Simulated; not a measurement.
What a trial cell of FeRe relaxes into

These are results of DFT PBE, scalar-relativistic, plane waves, PAW, not measurements. Cutoff 420 eV, Γ-centred k mesh, Gaussian smearing, collinear spin, first started from parallel moments.

The start puts FeRe on the rock salt structure type (Fm-3m, No. 225), with Fe in place of Na, Re in place of Cl, at a guessed volume.

```
Fe Re
1.0
     0.00000    2.35571    2.35571
     2.35571    0.00000    2.35571
     2.35571    2.35571    0.00000
Fe Re
1 1
Direct
  0.00000 0.00000 0.00000
  0.50000 0.50000 0.50000
```

Cell and atoms relax at zero pressure; the relaxation can't lower the symmetry of the start. After a coarse first stage the cell is made exact in the group found at 0.06 Å.

The zero of energy is the elements' standard structures at the same level; no fitted shifts are applied.

Task: What does it relax into?

Result: It keeps Fm-3m (No. 225). The result has the rock salt structure. Conventional cell: a = 4.823 Å. Fe is coordinated by 6 Re at 2.41 Å; around Re lie 6 Fe at 2.41 Å.

```xyz
2
Lattice="0.0000 2.4116 2.4116 2.4116 0.0000 2.4116 2.4116 2.4116 0.0000" Properties=species:S:1:pos:R:3 pbc="T T T"
Fe    0.0000    0.0000    0.0000
Re    2.4116    2.4116    2.4116
```

Task: What are its volume, energy, gap and moment?

Result: The volume per atom is 14.03 Å³ and the density is 14.33 g/cm³. The energy over the elements is 1.11 eV/atom, the gap on the 20×20×20 mesh is 0 eV (a metal) and the net moment per atom is 0.00 μB. The largest site moment is 0.00 μB.

The final run used a 20×20×20 mesh on its 2-atom cell and 0.10 eV smearing. The k mesh leaves about 4 meV/atom of noise in metals. Spin–orbit coupling is left out. A structure relaxed within its symmetry needn't be a true minimum. The steps took about 90 core-seconds in all.

Cost: 3 runs of about 1.4 core-minutes in all, on Intel Xeon Platinum 8488C (Sapphire Rapids) (shared hosts).